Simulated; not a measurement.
System: Te (charge 0, triplet).

Wanted: ionisation energy (to the quartet state of charge +1; each state is the SCF solution reached for its spin), in eV. Valence correlation only, unless marked. UHF or UKS for open shells. No spin-orbit coupling. The frozen core is the preceding noble-gas configuration, with the filled d and f shells of earlier blocks. In def2 rows, elements after Kr have scalar-relativistic effective core potentials. CBS(X,Y): correlation extrapolated as X^-3; Hartree-Fock from the larger set.

```json
[
 {"level": "r2SCAN/def2-TZVPD", "program": "unnamed code", "ionisation energy (eV)": "8.73"},
 {"level": "PBE0/def2-TZVPD", "program": "unnamed code", "ionisation energy (eV)": "8.72"},
 {"level": "wB97M-V/def2-TZVPD", "program": "unnamed code", "ionisation energy (eV)": "8.73"},
 {"level": "B2PLYP/def2-TZVPD", "program": "unnamed code", "ionisation energy (eV)": "(withheld)"},
 {"level": "CCSD/def2-TZVPPD", "program": "unnamed code", "ionisation energy (eV)": "(withheld)"},
 {"level": "CCSD/def2-QZVPPD", "program": "unnamed code", "ionisation energy (eV)": "(withheld)"},
 {"level": "CCSD(T)/CBS(def2-TZVPPD,def2-QZVPPD)", "program": "unnamed code", "ionisation energy (eV)": "8.72"}
]
```

Q: Fill in the missing entries.

A: 
- B2PLYP/def2-TZVPD, ionisation energy (eV): 8.66
- CCSD/def2-TZVPPD, ionisation energy (eV): 8.44
- CCSD/def2-QZVPPD, ionisation energy (eV): 8.58

The program is a first-principles code.
